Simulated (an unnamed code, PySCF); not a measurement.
Molecule: NO₂, charge 0, multiplicity 2. It need not be the lowest isomer of its formula. 
Structure (B3LYP-D3(BJ)/def2-TZVP (unnamed code) minimum search):
```xyz
3

N     -0.0002     0.0281    -0.3196
O      1.0977    -0.0235     0.1382
O     -1.0975    -0.0011     0.1415
```
Charge 0, spin multiplicity 2.

Quantity: atomisation energy (electronic, to ground-state atoms), in eV. Valence correlation only, unless marked. UHF or UKS for open shells. Spin-orbit coupling is left out. Non-relativistic. FCI takes restricted orbitals. The coupled-cluster limit lacks core correlation, which all-electron functionals hold. Basis-set limits of correlation are two-point, X^-3; Hartree-Fock from the larger set.

```json
[
 {"level": "BLYP-D4/def2-TZVPD", "program": "unnamed code + dftd4", "atomisation energy (eV)": "11.08", "minus last row": "1.31"},
 {"level": "PBE0-D3(BJ)/def2-TZVPD", "program": "unnamed code + dftd3", "atomisation energy (eV)": "10.15", "minus last row": "0.38"},
 {"level": "BHLYP/def2-TZVPD", "program": "unnamed code", "atomisation energy (eV)": "8.20", "minus last row": "-1.57"},
 {"level": "TPSSh-D3(BJ)/def2-TZVPD", "program": "PySCF + dftd3", "atomisation energy (eV)": "9.93", "minus last row": "0.16"},
 {"level": "r2SCANh-D4/def2-TZVPD", "program": "unnamed code + dftd4", "atomisation energy (eV)": "9.85", "minus last row": "0.08"},
 {"level": "r2SCAN0/def2-TZVPD", "program": "unnamed code", "atomisation energy (eV)": "9.12", "minus last row": "-0.65"},
 {"level": "PW6B95-D3(BJ)/def2-TZVPD", "program": "PySCF + dftd3", "atomisation energy (eV)": "10.03", "minus last row": "0.26"},
 {"level": "SCS-MP2/aug-cc-pVDZ", "program": "unnamed code", "atomisation energy (eV)": "9.05", "minus last row": "-0.72"},
 {"level": "FCI/STO-3G", "program": "unnamed code", "atomisation energy (eV)": "4.44", "minus last row": "-5.33"},
 {"level": "CCSD(T)/CBS(cc-pVTZ,cc-pVQZ)", "program": "unnamed code", "atomisation energy (eV)": "9.77", "minus last row": "0.00"}
]
```
